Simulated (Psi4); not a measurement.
**[NO2]− (nitrite): M06-L/4ZaPa-NR (density fitting, sweep point 3)**

What is the vertical ionisation energy of [NO2]− (nitrite) at M06-L/4ZaPa-NR (density fitting, sweep point 3)? 

The calculation is run with Psi4 1.11.

## (1) The system as given

[NO2]−: 3 atoms, total charge -1, spin state singlet. SMILES: `O=N[O-]`. Geometry: relaxed at PBE0-D4/def2-TZVPD.

Bond lengths: O1–N2 1.245 Å, N2–O3 1.245 Å. Angles: O1–N2–O3 116.8°.

## (2) A single-point energy at M06-L/4ZaPa-NR (density fitting, sweep point 3)

File calc.dat:

```
memory 1600 MB

molecule {
  -1 1
  O      0.322840     0.992650     0.287620
  N      0.325750    -0.245400     0.151990
  O     -0.648590    -0.747260    -0.439610
  units angstrom
  symmetry c1
}

set reference rks
set puream true
set scf_type df
set dft_radial_points 99
set dft_spherical_points 590

E = energy("m06-l/4ZaPa-NR")
```

Started as:

```sh
$ psi4 -i calc.dat -o calc.out -n 1
```

calc.out (excerpt; [...] marks lines left out):

```text
[...]
  Running in c1 symmetry.
[...]
  Nuclear repulsion =   63.552463700874910
[...]
  Multiplicity = 1
[...]
  Nalpha       = 12
  Nbeta        = 12
[...]
    Number of basis functions: 216
[...]
   @DF-RKS iter   1:  -205.01213847446411   -2.85319e-01   3.37372e-03 DIIS/ADIIS
[...]
   @DF-RKS iter  11:  -205.21933533035741   -3.03817e-08   2.71802e-07 DIIS
[...]
    Orbital Energies [Eh]
    ---------------------
    Doubly Occupied:
       1A    -18.726208     2A    -18.726206     3A    -14.058157
       4A     -0.884761     5A     -0.720005     6A     -0.331600
       7A     -0.198735     8A     -0.188658     9A     -0.175606
      10A     -0.023393    11A      0.011768    12A      0.055204
[...]
  @DF-RKS Final Energy:  -205.21933533035741
   => Energetics <=
    Nuclear Repulsion Energy =             63.5524637008749096
    One-Electron Energy =                -413.9385965666992888
    Two-Electron Energy =                 169.3821870569052521
    DFT Exchange-Correlation Energy =     -24.2153895214382793
    Empirical Dispersion Energy =           0.0000000000000000
    VV10 Nonlocal Energy =                  0.0000000000000000
    Total Energy =                       -205.2193353303574099
[...]
 Multipole Moments:
 ------------------------------------------------------------------------------------
     Multipole            Electronic (a.u.)      Nuclear  (a.u.)        Total (a.u.)
 ------------------------------------------------------------------------------------
 L = 1.  Multiply by 2.5417464519 to convert [e a0] to [Debye]
 Dipole X            :          0.0952212           -0.0026610            0.0925602
 Dipole Y            :         -0.0654270            0.0018292           -0.0635979
 Dipole Z            :          0.0000000           -0.0000000            0.0000000
 Magnitude           :                                                    0.1123035
[...]
```

Run time: 75 s. Hardware: 1 thread of Intel Xeon at 2.70GHz, shared host; peak memory 1.3 GiB.

## (3) Doublet neutral NO2 at the same level

File input.dat:

```
memory 1600 MB

molecule mol {
  0 2
  O      0.322840     0.992650     0.287620
  N      0.325750    -0.245400     0.151990
  O     -0.648590    -0.747260    -0.439610
  units angstrom
  symmetry c1
}

set reference uks
set puream true
set scf_type df
set dft_radial_points 99
set dft_spherical_points 590
set maxiter 100

energy('m06-l/4ZaPa-NR')
print_variables()
```

Started as:

```sh
$ psi4 -i input.dat -o output.dat -n 1
```

output.dat (excerpt; [...] marks lines left out):

```text
[...]
  Running in c1 symmetry.
[...]
  Nuclear repulsion =   63.552463700874910
[...]
  Multiplicity = 2
[...]
  Nalpha       = 12
  Nbeta        = 11
[...]
    Number of basis functions: 216
[...]
   @DF-UKS iter   1:  -205.05498319704114   -3.28164e-01   2.34361e-03 ADIIS/DIIS
[...]
   @DF-UKS iter   9:  -205.13604362293080   -7.53031e-08   4.64402e-07 DIIS
[...]
   @S^2 Observed:                7.541915856E-01
[...]
    Orbital Energies [Eh]
    ---------------------
    Alpha Occupied:
       1A    -19.076644     2A    -19.076643     3A    -14.413483
       4A     -1.224176     5A     -1.061925     6A     -0.664818
       7A     -0.529412     8A     -0.513374     9A     -0.510273
      10A     -0.341010    11A     -0.319410    12A     -0.292501
    Alpha Virtual:
      13A     -0.146120    14A      0.014058    15A      0.021231
      16A      0.022434    17A      0.026914    18A      0.094748
      19A      0.101975    20A      0.116139    21A      0.121606
      22A      0.125472    23A      0.157473    24A      0.163171
      25A      0.174681    26A      0.177995    27A      0.203580
[...]
  @DF-UKS Final Energy:  -205.13604362293080
   => Energetics <=
    Nuclear Repulsion Energy =             63.5524637008749096
    One-Electron Energy =                -406.3679446996263778
    Two-Electron Energy =                 161.5667264506123502
    DFT Exchange-Correlation Energy =     -23.8872890747916919
    Empirical Dispersion Energy =           0.0000000000000000
    VV10 Nonlocal Energy =                  0.0000000000000000
    Total Energy =                       -205.1360436229307993
[...]
 Multipole Moments:
 ------------------------------------------------------------------------------------
     Multipole            Electronic (a.u.)      Nuclear  (a.u.)        Total (a.u.)
 ------------------------------------------------------------------------------------
 L = 1.  Multiply by 2.5417464519 to convert [e a0] to [Debye]
 Dipole X            :          0.1424811           -0.0026610            0.1398201
 Dipole Y            :         -0.0979281            0.0018292           -0.0960989
 Dipole Z            :          0.0000000           -0.0000000            0.0000000
 Magnitude           :                                                    0.1696604
[...]
```

Run time: 86 s. Hardware: 1 thread of Intel Xeon at 2.70GHz, shared host; peak memory 1.3 GiB.

## (4) Outcome

At M06-L/4ZaPa-NR (density fitting, sweep point 3):

| quantity | value |
| --- | --- |
| singlet [NO2]−: total energy | -205.21934 Eh |
| singlet [NO2]−: HOMO energy | 1.50 eV |
| singlet [NO2]−: LUMO energy | 4.00 eV |
| singlet [NO2]−: HOMO–LUMO gap (to an unbound level, set by the basis) | 2.49 eV |
| doublet neutral NO2: total energy | -205.13604 Eh |
| doublet neutral NO2: dipole moment | 0.43 D |
| doublet neutral NO2: HOMO energy (highest over α and β) | -7.80 eV |
| doublet neutral NO2: LUMO energy (lowest over α and β) | -6.20 eV |
| doublet neutral NO2: ⟨S²⟩ | 0.754 |
| vertical detachment energy (to the doublet neutral) | 2.266 eV |

**Reading.** Removing an electron at fixed nuclei costs 2.27 eV (52 kcal/mol). −ε(HOMO) before ionisation, -1.50 eV, is 3.77 eV below this ionisation energy. The HOMO (singlet [NO2]−) lies at positive energy, 1.50 eV, as semi-local functionals often give for anions; only total energies tell whether the electron is bound.
